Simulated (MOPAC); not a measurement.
MOPAC input (AM1):

```
AM1 FORCE THERMO(298,298) PRECISE LET CHARGE=1 GEO-OK AUX(PRECISION=9) THREADS=1
CH

C     0.00000000 1    0.00000000 1   -0.15155852 1
H     0.00000000 1    0.00000000 1    0.96406854 1
```

From the last part of the output:

```
     H    2   4.722728   4.722729

          HEAT OF FORMATION =     367.890810 KCALS/MOLE

          ZERO POINT ENERGY       4.197 KCAL/MOL

           NORMAL COORDINATE ANALYSIS (Total motion = 1 Angstrom)

   Root No.       1

                 1 Sig

                2936.0

           1   -0.0774
           2    0.0000
           3    0.0000
           4    0.9226
           5   -0.0000
           6   -0.0000

           MASS-WEIGHTED COORDINATE ANALYSIS (NORMAL COORDINATES)

   Root No.       1

                 1 Sig

                2936.0

           1   -0.2782
           2    0.0000
           3    0.0000
           4    0.9605
           5   -0.0000
           6   -0.0000

          DESCRIPTION OF VIBRATIONS

 VIBRATION          1    1Sig        ATOM PAIR     ENERGY CONTRIBUTION    RADIAL
 FREQUENCY          2936.03         C 1 -- H 2        +100.0% (100.0%)    100.0%
 TRANSITION DIPOLE   0.0933
 TRAVEL (Ang.)       0.1572
 REDUCED MASS        0.9299
 EFFECTIVE MASS      1.4269
 FORCE CONSTANT      4.7227

      SYMMETRY NUMBER FOR POINT-GROUP C*v =  1

          SYSTEM IS A GROUND STATE

 CH

          MOLECULE IS LINEAR

          THERE ARE  1 GENUINE VIBRATIONS IN THIS SYSTEM
          THIS THERMODYNAMICS CALCULATION IS LIMITED TO
          MOLECULES WHICH HAVE NO INTERNAL ROTATIONS

                    CALCULATED THERMODYNAMIC PROPERTIES
                                          *
   TEMP. (K)   PARTITION FUNCTION   H.O.F.    ENTHALPY  HEAT CAPACITY ENTROPY
                                   KCAL/MOL   CAL/MOLE    CAL/K/MOL  CAL/K/MOL

 298.00  VIB.     0.1000D+01                     0.0059     0.0003     0.0000
         ROT.     0.1422D+02                   592.1869     1.9872     7.2625
         INT.     0.1422D+02                   592.1927     1.9875     7.2625
         TRA.     0.4541D+26                  1480.4672     4.9680    33.6386
         TOT.                      367.891    2072.6599     6.9555    40.9011

   *: NOTE: HEATS OF FORMATION ARE RELATIVE TO THE
            ELEMENTS IN THEIR STANDARD STATE AT 298K
              (=  Standard Enthalpy of Formation).

            Hvib:  Zero-point energy is not included.
                   frequencies of less than zero cm-1 are not included.
            Hrot = (3/2)RT
            Htra = (3/2)RT + pV = (5/2)RT

            Heat capacity is Cp, not Cv

          For more information, see: HTTP://OpenMOPAC.net/Manual/thermochemistry.html

           FORCE CONSTANT IN CARTESIAN COORDINATES (Millidynes/A)

    ATOM   CHEMICAL       X               Y               Z
   NUMBER   SYMBOL  FORCE CONSTANT  FORCE CONSTANT  FORCE CONSTANT

      1       C        4.722728       -0.001413       -0.001413
      2       H        4.722728       -0.001413       -0.001413

 **********************
 *                    *
 * JOB ENDED NORMALLY *
 *                    *
 **********************

 == MOPAC DONE ==
```

The dipole moment of an ion depends on the origin.
